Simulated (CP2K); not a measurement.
# A workflow on doublet PN+, part 2 of 2

CP2K 2026.2.

**4. Energy and gradient at UPBE0/DZVP-MOLOPT-PBE0-GTH (core potential, admm exchange PBEX, admm type ADMM2) (run 3)**

File calc.inp:

```
&GLOBAL
    PROJECT_NAME calc
    RUN_TYPE ENERGY_FORCE
    PRINT_LEVEL MEDIUM
&END GLOBAL

&FORCE_EVAL
    METHOD QS
    &DFT
        BASIS_SET_FILE_NAME BASIS_MOLOPT_UZH
        BASIS_SET_FILE_NAME BASIS_ADMM_UZH
        POTENTIAL_FILE_NAME POTENTIAL_UZH
        CHARGE 1
        MULTIPLICITY 2
        UKS T
        # Quickstep
        &QS
            METHOD GPW
            EPS_DEFAULT 1.0E-10
        &END QS
        &MGRID
            CUTOFF 400
            REL_CUTOFF 50
            NGRIDS 4
        &END MGRID
        # no periodic images
        &POISSON
            PERIODIC NONE
            POISSON_SOLVER MULTIPOLE
        &END POISSON
        &SCF
            SCF_GUESS ATOMIC
            EPS_SCF 1.0E-06
            MAX_SCF 30
            &OT ON
                MINIMIZER DIIS
                PRECONDITIONER FULL_ALL
            &END OT
            &OUTER_SCF
                EPS_SCF 1.0E-06
                MAX_SCF 8
            &END OUTER_SCF
        &END SCF
        # exchange and correlation
        &XC
            &XC_FUNCTIONAL
                &PBE
                    SCALE_X 0.75
                    SCALE_C 1.0
                &END PBE
            &END XC_FUNCTIONAL
            # exact exchange
            &HF
                FRACTION 0.25
                &SCREENING
                    EPS_SCHWARZ 1.0E-09
                    SCREEN_ON_INITIAL_P F
                &END SCREENING
                &INTERACTION_POTENTIAL
                    POTENTIAL_TYPE COULOMB
                &END INTERACTION_POTENTIAL
                &MEMORY
                    MAX_MEMORY 1750
                &END MEMORY
            &END HF
        &END XC
        &AUXILIARY_DENSITY_MATRIX_METHOD
            ADMM_TYPE ADMM2
            EXCH_CORRECTION_FUNC PBEX
        &END AUXILIARY_DENSITY_MATRIX_METHOD
        # extra output
        &PRINT
            &MOMENTS
                PERIODIC F
                REFERENCE COM
                MAX_MOMENT 1
            &END MOMENTS
            &MO_CUBES
                NLUMO 1
                NHOMO -1
                WRITE_CUBE F
            &END MO_CUBES
            &HIRSHFELD OFF
            &END HIRSHFELD
        &END PRINT
    &END DFT
    &SUBSYS
        &CELL
            ABC [angstrom] 7 7 8.5
            PERIODIC NONE
        &END CELL
        &COORD
            N      0.000000     0.000000     0.000000
            P      0.000000     0.000000     1.490866
        &END COORD
        &TOPOLOGY
            &CENTER_COORDINATES
            &END CENTER_COORDINATES
        &END TOPOLOGY
        &KIND N
            BASIS_SET ORB DZVP-MOLOPT-PBE0-GTH-q5
            BASIS_SET AUX_FIT admm-dzp-q5
            POTENTIAL GTH-PBE0-q5
        &END KIND
        &KIND P
            BASIS_SET ORB DZVP-MOLOPT-PBE0-GTH-q5
            BASIS_SET AUX_FIT admm-dzp-q5
            POTENTIAL GTH-PBE0-q5
        &END KIND
    &END SUBSYS
    &PRINT
        &FORCES ON
        &END FORCES
    &END PRINT
&END FORCE_EVAL
```

Command:

```console
$ OMP_NUM_THREADS=2 cp2k.psmp -i calc.inp > calc.out 2>&1
```

Standard output, cut to the lines that bear on the results:

```text
CP2K| version string:                                       CP2K version 2026.2
[...]
 GLOBAL| Method name                                                        CP2K
[...]
 GLOBAL| Run type                                                   ENERGY_FORCE
[...]
 DFT| Spin unrestricted (spin-polarized) Kohn-Sham calculation               UKS
 DFT| Multiplicity                                                             2
[...]
 DFT| Charge                                                                   1
[...]
 FUNCTIONAL| PBE:
 QS| Method:                                                                 GPW
[...]
 QS| Density cutoff [a.u.]:                                                200.0
[...]
 QS| Relative density cutoff [a.u.]:                                        25.0
[...]
                             - Atoms:                                          2
[...]
                             - Spherical basis functions:                     26
[...]
 Number of electrons:                                                          5
[...]
     1 OT DIIS     0.15E+00    2.1     0.16620585       -14.9913532038 -1.50E+01
[...]
    12 OT DIIS     0.15E+00    2.9     0.00000049       -16.0226579121 -1.61E-10
  *** SCF run converged in    12 steps ***
[...]
  Overlap energy of the core charge distribution:               0.00000015757141
  Self energy of the core charge distribution:                -41.95738579416538
  Core Hamiltonian energy:                                     10.15126002332827
  Hartree energy:                                              19.47924435382050
  Exchange-correlation energy:                                 -2.90848962804787
  Hartree-Fock Exchange energy:                                -0.78728702459087
  Total energy:                                               -16.02265791208395
[...]
 HOMO - LUMO gap [eV] :    3.582704
[...]
 ENERGY| Total FORCE_EVAL ( QS ) energy [hartree]            -16.022657912108777
 FORCES| Atomic forces [hartree/bohr]
 FORCES|   Atom     x               y               z               |f|
 FORCES|      1  8.58027165E-08 -3.36879054E-08  2.20298729E-02   2.20298729E-02
 FORCES|      2 -9.38829060E-08 -1.35845869E-08 -2.19285260E-02   2.19285260E-02
 FORCES| Sum    -8.08018950E-09 -4.72724923E-08  1.01346924E-04
 FORCES| Total atomic force                                       1.01346935E-04
[...]
```

Run time: 93 s. Hardware: 2 threads of Intel Xeon Platinum 8259CL at 2.50GHz (Skylake/Cascade Lake), shared host; peak memory 0.88 GiB.

Runs 4 to 6 aren't shown in full; the table further down has their settings and results.

**5. Energy and gradient at UPBE0/DZVP-MOLOPT-PBE0-GTH (core potential, admm exchange PBEX, admm type ADMM2) (run 7)**

File gas.inp:

```
&GLOBAL
   PROJECT_NAME gas
   RUN_TYPE ENERGY_FORCE
   PRINT_LEVEL MEDIUM
&END

&FORCE_EVAL
   METHOD QUICKSTEP
   &DFT
      BASIS_SET_FILE_NAME BASIS_MOLOPT_UZH
      BASIS_SET_FILE_NAME BASIS_ADMM_UZH
      POTENTIAL_FILE_NAME POTENTIAL_UZH
      CHARGE 1
      MULTIPLICITY 2
      UKS T
      &QS
         METHOD GPW
         EPS_DEFAULT 1.0E-10
      &END
      &MGRID
         CUTOFF 400
         REL_CUTOFF 50
         NGRIDS 4
      &END
      &POISSON
         PERIODIC NONE
         POISSON_SOLVER MULTIPOLE
      &END
      &SCF
         SCF_GUESS ATOMIC
         EPS_SCF 1.0E-06
         MAX_SCF 30
         &OT
            MINIMIZER DIIS
            PRECONDITIONER FULL_ALL
         &END
         &OUTER_SCF
            EPS_SCF 1.0E-06
            MAX_SCF 8
         &END
      &END
      &XC
         &XC_FUNCTIONAL
            &PBE
               SCALE_X 0.75
               SCALE_C 1.0
            &END
         &END
         &HF
            FRACTION 0.25
            &SCREENING
               EPS_SCHWARZ 1.0E-09
            &END
            &MEMORY
               MAX_MEMORY 1750
            &END
         &END
      &END
      &AUXILIARY_DENSITY_MATRIX_METHOD
         ADMM_TYPE ADMM2
         EXCH_CORRECTION_FUNC PBEX
      &END
      &PRINT
         &MOMENTS
            PERIODIC F
            REFERENCE COM
            MAX_MOMENT 1
         &END
         &MO_CUBES
            NLUMO 1
            NHOMO -1
            WRITE_CUBE F
         &END
         &HIRSHFELD OFF
         &END
      &END
   &END
   &SUBSYS
      &CELL
         ABC 7 7 8.5
         PERIODIC NONE
      &END
      &COORD
         N      0.000000     0.000000     0.000000
         P      0.000000     0.000000     1.490866
      &END
      &TOPOLOGY
         &CENTER_COORDINATES
         &END
      &END
      &KIND N
         BASIS_SET ORB DZVP-MOLOPT-PBE0-GTH-q5
         BASIS_SET AUX_FIT admm-tz2p-q5
         POTENTIAL GTH-PBE0-q5
      &END
      &KIND P
         BASIS_SET ORB DZVP-MOLOPT-PBE0-GTH-q5
         BASIS_SET AUX_FIT admm-tz2p-q5
         POTENTIAL GTH-PBE0-q5
      &END
   &END
   &PRINT
      &FORCES ON
      &END
   &END
&END
```

Command:

```console
$ OMP_NUM_THREADS=2 cp2k.psmp -i gas.inp -o gas.out
```

Standard output, cut to the lines that bear on the results:

```text
CP2K| version string:                                       CP2K version 2026.2
[...]
 GLOBAL| Method name                                                        CP2K
[...]
 GLOBAL| Run type                                                   ENERGY_FORCE
[...]
 DFT| Spin unrestricted (spin-polarized) Kohn-Sham calculation               UKS
 DFT| Multiplicity                                                             2
[...]
 DFT| Charge                                                                   1
[...]
 FUNCTIONAL| PBE:
 QS| Method:                                                                 GPW
[...]
 QS| Density cutoff [a.u.]:                                                200.0
[...]
 QS| Relative density cutoff [a.u.]:                                        25.0
[...]
                             - Atoms:                                          2
[...]
                             - Spherical basis functions:                     26
[...]
 Number of electrons:                                                          5
[...]
     1 OT DIIS     0.15E+00    3.3     0.16546447       -14.9956178804 -1.50E+01
[...]
    14 OT DIIS     0.15E+00    1.8     0.00000072       -16.0265475972 -1.95E-10
  *** SCF run converged in    14 steps ***
[...]
  Overlap energy of the core charge distribution:               0.00000015757141
  Self energy of the core charge distribution:                -41.95738579416538
  Core Hamiltonian energy:                                     10.17470009819797
  Hartree energy:                                              19.46104028780490
  Exchange-correlation energy:                                 -2.88588441238036
  Hartree-Fock Exchange energy:                                -0.81901793425694
  Total energy:                                               -16.02654759722840
[...]
 HOMO - LUMO gap [eV] :    3.740454
[...]
 ENERGY| Total FORCE_EVAL ( QS ) energy [hartree]            -16.026547597291284
 FORCES| Atomic forces [hartree/bohr]
 FORCES|   Atom     x               y               z               |f|
 FORCES|      1 -2.23675022E-07 -2.87153354E-07  2.64116366E-02   2.64116366E-02
 FORCES|      2  2.57017189E-07  3.41810278E-07 -2.63122122E-02   2.63122122E-02
 FORCES| Sum     3.33421668E-08  5.46569233E-08  9.94244193E-05
 FORCES| Total atomic force                                       9.94244399E-05
[...]
```

Wall time 92 s (2 threads of Intel Xeon Platinum 8259CL at 2.50GHz (Skylake/Cascade Lake), shared host); peak memory 0.91 GiB.

**6. Overview of the runs**

```
run                                                                             level  admm basis  iteration cap  partner  energy (Eh)  HOMO energy (eV)  LUMO energy (eV)   ⟨S²⟩  wall time
  1  UPBE0/DZVP-MOLOPT-PBE0-GTH (core potential, admm exchange PBEX, admm type ADMM2)     admm-dz             30   cation   -16.015012            -17.85            -14.35  0.804       89 s
  2   PBE0/DZVP-MOLOPT-PBE0-GTH (core potential, admm exchange PBEX, admm type ADMM2)    admm-dzp             80     base   -16.456624             -9.08             -2.31      –       21 s
  3  UPBE0/DZVP-MOLOPT-PBE0-GTH (core potential, admm exchange PBEX, admm type ADMM2)    admm-dzp             30   cation   -16.022658            -17.91            -14.33  0.797       93 s
  4   PBE0/DZVP-MOLOPT-PBE0-GTH (core potential, admm exchange PBEX, admm type ADMM2)    admm-tzp             80     base   -16.459390             -9.17             -2.28      –       20 s
  5  UPBE0/DZVP-MOLOPT-PBE0-GTH (core potential, admm exchange PBEX, admm type ADMM2)    admm-tzp             30   cation   -16.026247            -17.94            -14.19  0.807       91 s
  6   PBE0/DZVP-MOLOPT-PBE0-GTH (core potential, admm exchange PBEX, admm type ADMM2)   admm-tz2p             80     base   -16.459741             -9.17             -2.27      –       22 s
  7  UPBE0/DZVP-MOLOPT-PBE0-GTH (core potential, admm exchange PBEX, admm type ADMM2)   admm-tz2p             30   cation   -16.026548            -17.94            -14.20  0.807       92 s
```

**7. Outcome**

What follows sums up all 2 parts.

```
                                                                        quantity         value
                                 run 7, UPBE0/DZVP-MOLOPT-PBE0-GTH: total energy  -16.02655 Eh
           run 7, UPBE0/DZVP-MOLOPT-PBE0-GTH: HOMO energy (highest over α and β)     -17.94 eV
            run 7, UPBE0/DZVP-MOLOPT-PBE0-GTH: LUMO energy (lowest over α and β)     -14.20 eV
                                         run 7, UPBE0/DZVP-MOLOPT-PBE0-GTH: ⟨S²⟩         0.807
                     run 7, UPBE0/DZVP-MOLOPT-PBE0-GTH: largest force on an atom    1.358 eV/Å
 vertical ionisation energy (to the doublet cation) (run 2, admm basis admm-dzp)     11.809 eV
 vertical ionisation energy (to the doublet cation) (run 4, admm basis admm-tzp)     11.786 eV
vertical ionisation energy (to the doublet cation) (run 6, admm basis admm-tz2p)     11.788 eV
```

In words: The vertical ionisation energy comes to 11.81 eV (272 kcal/mol). −ε(HOMO) before ionisation, 9.08 eV, is 2.73 eV below this ionisation energy. The vertical ionisation energy comes to 11.79 eV (272 kcal/mol). −ε(HOMO) before ionisation, 9.17 eV, is 2.62 eV below this ionisation energy. The vertical ionisation energy comes to 11.79 eV (1137 kJ/mol). The negative HOMO energy of the first species, 9.17 eV, lies 2.62 eV below that difference. All runs together took 7.1 min, the longest 93 s.
